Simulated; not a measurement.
Born–Oppenheimer molecular dynamics of BFH5P (8 atoms, charge 0, multiplicity 1). It starts at the highest image of a converged band, a first-order saddle point between two minima.

Theory: RKS PBE-D4/def2-SVP.

* ensemble: NVE (velocity Verlet)
* time step: 0.5 fs
* steps asked: 200
* starting velocities drawn for: 300 K
* seed: 3410

Frames 5 fs apart, positions in Å, forces in eV/Å.

Velocities at 25 fs (Å/ps):

```
B -0.42 18.63 -6.19
H 0.33 21.47 -15.37
H 1.43 18.09 3.01
F 0.30 -1.53 1.29
P -0.32 -6.04 0.80
H 14.47 -27.08 7.11
H -10.26 28.64 10.60
H 2.61 -26.45 12.19
```

```xyz
8
Properties=species:S:1:pos:R:3:forces:R:3 time_fs=25 energy_less_start_eV=-0.252 T=625
B 0.146 0.068 0.196 -0.10 0.35 0.47
H -0.495 0.736 1.031 0.47 -0.18 -0.15
H 1.350 -0.047 0.084 0.21 0.47 0.37
F -0.528 -0.293 -0.890 -0.84 0.33 -1.16
P 0.559 -2.375 0.879 -0.10 -0.29 0.97
H -0.661 -3.089 0.584 -0.21 0.09 0.33
H 0.628 -2.066 -0.482 0.31 0.00 -0.64
H -0.175 -1.093 1.283 0.26 -0.77 -0.19
8
Properties=species:S:1:pos:R:3:forces:R:3 time_fs=30 energy_less_start_eV=-0.311 T=701
B 0.145 0.165 0.168 0.34 0.08 -0.39
H -0.461 0.833 0.957 -0.25 0.19 0.43
H 1.368 0.088 0.135 -0.16 0.11 0.09
F -0.531 -0.298 -0.891 -0.35 0.58 -0.55
P 0.558 -2.407 0.886 1.00 -1.27 -0.28
H -0.617 -3.211 0.650 -0.14 0.21 0.07
H 0.608 -1.941 -0.481 0.12 -0.58 0.33
H -0.155 -1.274 1.333 -0.55 0.68 0.29
8
Properties=species:S:1:pos:R:3:forces:R:3 time_fs=35 energy_less_start_eV=-0.335 T=731
B 0.147 0.265 0.134 -0.69 0.19 -0.12
H -0.461 0.952 0.953 -0.14 -0.23 -0.21
H 1.363 0.250 0.205 0.01 -0.23 -0.32
F -0.539 -0.296 -0.897 0.40 1.01 0.31
P 0.564 -2.448 0.893 0.42 -0.57 0.75
H -0.606 -3.286 0.733 0.03 0.23 -0.20
H 0.616 -1.937 -0.437 -0.13 -0.41 -0.05
H -0.227 -1.348 1.431 0.11 0.02 -0.16
8
Properties=species:S:1:pos:R:3:forces:R:3 time_fs=40 energy_less_start_eV=-0.332 T=728
B 0.136 0.367 0.097 -0.86 -0.26 -0.19
H -0.501 1.029 0.913 -0.13 -0.16 -0.30
H 1.352 0.364 0.204 -0.06 -0.24 -0.44
F -0.541 -0.281 -0.901 0.74 1.20 0.65
P 0.573 -2.494 0.905 -0.03 -0.03 1.64
H -0.596 -3.314 0.774 -0.10 -0.06 -0.24
H 0.595 -2.021 -0.415 -0.22 0.03 -0.54
H -0.283 -1.404 1.494 0.67 -0.48 -0.58
8
Properties=species:S:1:pos:R:3:forces:R:3 time_fs=45 energy_less_start_eV=-0.443 T=871
B 0.107 0.464 0.054 -0.22 -0.74 -0.54
H -0.579 1.080 0.820 -0.23 0.30 0.22
H 1.328 0.426 0.106 -0.13 0.02 -0.16
F -0.535 -0.251 -0.897 0.36 0.89 0.23
P 0.583 -2.541 0.928 0.65 -1.22 -0.69
H -0.601 -3.351 0.763 0.10 -0.10 0.01
H 0.528 -2.116 -0.475 -0.01 -0.16 0.70
H -0.220 -1.528 1.448 -0.52 1.02 0.22
8
Properties=species:S:1:pos:R:3:forces:R:3 time_fs=50 energy_less_start_eV=-0.502 T=947
B 0.072 0.547 0.002 -0.26 0.17 0.54
H -0.687 1.179 0.753 0.52 -0.08 -0.20
H 1.283 0.492 -0.027 0.15 0.31 0.24
F -0.526 -0.211 -0.891 -0.54 -0.08 -0.79
P 0.596 -2.595 0.948 -0.36 -0.30 0.31
H -0.587 -3.411 0.755 0.11 -0.04 0.30
H 0.458 -2.235 -0.420 0.19 0.23 -0.26
H -0.225 -1.483 1.419 0.21 -0.21 -0.14
8
Properties=species:S:1:pos:R:3:forces:R:3 time_fs=55 energy_less_start_eV=-0.487 T=928
B 0.034 0.632 -0.040 1.00 0.40 0.35
H -0.703 1.277 0.662 -0.01 0.24 0.29
H 1.258 0.625 -0.108 -0.10 0.31 0.37
F -0.522 -0.172 -0.894 -0.99 -0.73 -1.18
P 0.608 -2.653 0.969 -0.44 0.55 0.23
H -0.554 -3.484 0.815 -0.16 -0.08 0.31
H 0.430 -2.311 -0.405 0.27 0.12 -0.25
H -0.201 -1.461 1.372 0.42 -0.81 -0.12
8
Properties=species:S:1:pos:R:3:forces:R:3 time_fs=60 energy_less_start_eV=-0.546 T=1004
B 0.013 0.726 -0.074 0.24 0.35 -0.06
H -0.708 1.416 0.621 -0.10 -0.11 0.04
H 1.223 0.825 -0.109 0.12 -0.02 0.12
F -0.530 -0.140 -0.911 -0.32 -0.08 -0.21
P 0.617 -2.708 0.991 0.60 -0.96 -1.04
H -0.546 -3.569 0.944 0.04 0.17 0.08
H 0.464 -2.364 -0.433 0.19 -0.29 0.57
H -0.112 -1.575 1.312 -0.77 0.94 0.51
8
Properties=species:S:1:pos:R:3:forces:R:3 time_fs=65 energy_less_start_eV=-0.548 T=1007
B -0.001 0.827 -0.110 -0.47 -0.13 -0.30
H -0.735 1.532 0.590 -0.03 -0.41 -0.28
H 1.206 1.022 -0.083 -0.06 -0.33 -0.21
F -0.542 -0.109 -0.930 0.53 0.93 0.71
P 0.629 -2.767 1.008 -0.03 0.37 0.86
H -0.536 -3.620 1.090 0.02 0.13 -0.23
H 0.535 -2.472 -0.371 -0.21 -0.09 -0.54
H -0.142 -1.561 1.340 0.25 -0.48 -0.01
8
Properties=species:S:1:pos:R:3:forces:R:3 time_fs=70 energy_less_start_eV=-0.527 T=980
B -0.024 0.923 -0.153 -0.30 -1.01 -0.72
H -0.783 1.571 0.512 -0.43 0.14 0.14
H 1.178 1.147 -0.102 -0.10 -0.32 -0.31
F -0.547 -0.067 -0.941 0.81 1.22 0.83
P 0.641 -2.825 1.030 0.07 0.67 0.53
H -0.523 -3.644 1.186 -0.14 -0.12 -0.30
H 0.562 -2.609 -0.393 -0.33 -0.07 0.07
H -0.141 -1.619 1.375 0.41 -0.51 -0.25
8
Properties=species:S:1:pos:R:3:forces:R:3 time_fs=75 energy_less_start_eV=-0.555 T=1017
B -0.056 1.001 -0.210 -0.90 -0.36 0.16
H -0.901 1.622 0.445 0.35 -0.05 -0.20
H 1.137 1.202 -0.189 0.16 0.00 -0.12
F -0.544 -0.010 -0.943 0.39 0.41 0.15
P 0.655 -2.880 1.055 0.65 -1.25 -0.56
H -0.533 -3.690 1.215 0.14 -0.04 -0.14
H 0.516 -2.758 -0.404 -0.14 0.07 0.62
H -0.075 -1.750 1.366 -0.64 1.21 0.10
8
Properties=species:S:1:pos:R:3:forces:R:3 time_fs=80 energy_less_start_eV=-0.557 T=1018
B -0.103 1.071 -0.263 0.56 0.56 0.54
H -0.961 1.676 0.347 0.15 0.30 0.13
H 1.112 1.255 -0.303 -0.27 0.23 0.13
F -0.535 0.051 -0.943 -0.44 -1.09 -0.82
P 0.672 -2.941 1.078 -0.46 0.43 0.72
H -0.519 -3.746 1.213 0.06 -0.02 0.19
H 0.435 -2.891 -0.312 -0.01 0.25 -0.64
H -0.098 -1.699 1.357 0.42 -0.66 -0.25
```

Of the whole run (100 fs, mean temperature of the second half 994 K): The conserved energy stayed within 0.058 meV per atom of its start (net change -0.013 meV per atom), so the integration is sound. The kinetic energy rose, since the run started high on the potential surface and went downhill. It ends in pieces (BFH2 + H3P), so much of that is their flight and rotation, not heat. A run of 0.1 ps of so small a system gives no equilibrium averages. The orbitals stay closed-shell, which can raise the energy where a bond breaks towards radicals; this wasn't checked here.

Time of the run: 2.5 min on 1 thread of Intel(R) Xeon(R) 6975P-C (Granite Rapids), with other jobs on the host, peak memory 0.14 GiB.
